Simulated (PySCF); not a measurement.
**Nuclear quadrupole coupling in `CC#CCC[O-]`**

C5H7O (charge -1).
Atom-mapped SMILES: `[CH3:1][C:2]#[C:3][CH2:4][CH2:5][O-:6]` (hydrogens: H7, H8, H9 on C1; H10, H11 on C4; H12, H13 on C5)

Geometry (GFN2-xTB, Å), atoms numbered from 1 in this order:
```xyz
13
C5H7O angstrom
C      2.7057   -0.2862    0.0721
C      1.2981   -0.0129    0.3172
C      0.1439    0.2376    0.5517
C     -1.2593    0.4669    0.7081
C     -2.1376   -0.1090   -0.5240
O     -3.4067    0.0926   -0.3907
H      3.2832   -0.2215    0.9994
H      3.1140    0.4367   -0.6386
H      2.8349   -1.2887   -0.3439
H     -1.6304   -0.0180    1.6156
H     -1.4708    1.5380    0.7752
H     -1.8204   -1.2087   -0.5912
H     -1.6588    0.3738   -1.4473
```

Field gradients from the PBE0/pcSseg-1 density (PySCF, non-relativistic), principal values in atomic units, ordered |Vxx| ≤ |Vyy| ≤ |Vzz|:

```json
{"atom": "O6", "Vxx": "-0.6048", "Vyy": "-0.9819", "Vzz": "1.5866"}
```

**Question.** Find the asymmetry η = (Vxx − Vyy)/Vzz and the couplings χ = eQV/h (234.96 MHz × Q in barn × V in au), with Q(17O) = −0.0256 b.

**Answer.** 
```
atom      environment  nucleus     η  χzz (MHz)  χxx (MHz)  χyy (MHz)
  O6  alkoxide oxygen      17O  0.24      -9.54       3.64       5.91
```

The tensor is traceless: Vxx + Vyy + Vzz = 0.

**Question.** What is Vzz at O6 in SI units (1 au = 9.71736 × 10²¹ V/m²)?

**Answer.** 1.5866 au = 15.418 × 10²¹ V/m².

**Question.** And the gradient at the other heavy atoms, for which no coupling is worked out here?

**Answer.** 
```csv
atom,environment,Vzz (au),η
C1,propargylic carbon,0.067,0.11
C2,alkyne carbon,-0.145,0.27
C3,alkyne carbon,-0.355,0.06
C4,propargylic carbon,0.143,0.59
C5,sp3 carbon bound to oxygen,0.171,0.44
```

**Question.** What couplings would deuterons (Q(2H) = 0.00286 b) have in place of the hydrogens, at this geometry?

**Answer.** 
```csv
atom,bonded to,bond length (Å),Vzz (au),η,χzz (kHz)
H7,C1,1.094,0.3065,0.01,206
H8,C1,1.093,0.3087,0.01,207
H9,C1,1.093,0.3079,0.01,207
H10,C4,1.094,0.3096,0.04,208
H11,C4,1.094,0.3096,0.04,208
H12,C5,1.147,0.2270,0.02,153
H13,C5,1.147,0.2269,0.02,152
```

Geometry: GFN2-xTB, one conformer, isolated ion. The pcSseg-1 basis has no diffuse functions, a weakness for an anion. The HOMO energy is positive at this level (+0.57 eV), so the outermost electrons may be held by the finite basis alone. GFN2-xTB bond lengths can be off by several hundredths of an ångström, more for odd bonds, and the gradients follow them. The basis is small and wasn't made for field gradients, so the couplings can be 20 % off.

The run behind these numbers computed NMR shieldings as well. Time: 13 s; peak memory 0.69 GiB. Hardware: Arm Neoverse V1, one thread, on a shared host.
